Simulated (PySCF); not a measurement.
Gas-phase reaction: 2 CH₃CCl₃ = 6 Cl + C₄H₆ (cyclic)

Method: PySCF energies (xtb for GFN2) plus ideal-gas RRHO corrections (1 bar). † marks an energy on the PBE0/def2-TZVP geometry and frequencies; other levels use their own. MP2 freezes the core. 6-31G* has spherical d functions here. Open shells (unrestricted): Cl (multiplicity 2, electronic degeneracy 6); the rest are closed-shell singlets. GFN2 has no spin-polarisation term. Spin-orbit splitting is ignored; it lowers the true energy and changes the entropy of Cl. B3LYP is the form with VWN-RPA correlation. MP2 isn't extrapolated to the basis-set limit; its ΔH°(298 K) is 1090.6 kJ in def2-SVP and 1232.5 kJ in def2-TZVPP. The harmonic model lacks anharmonicity and excited electronic states, which grow with temperature; levels with a mode under 35 cm⁻¹ are left out. Internal rotation in CH₃CCl₃ is treated as a harmonic vibration of one conformer, which makes the entropy rough.

```
level               ΔE electronic, kJ  ΔH°(298 K), kJ  ΔS°(298 K), J/K  ΔG°(2000 K), kJ
------------------  -----------------  --------------  ---------------  ---------------
B3LYP/6-31G*                     1072            1064              631             -191
GFN2-xTB                         1234            1231              618               10
MP2/def2-SVP†                    1098            1091              633             -168
PBE/def2-TZVP†                   1245            1237              633              -21
PBE0/def2-QZVP†                  1190            1182              633              -77
ωB97M-V/def2-TZVP†               1219            1211              633              -48
```
ΔH° is lowest at B3LYP/6-31G* and highest at PBE/def2-TZVP†. No reference value is set beside these.
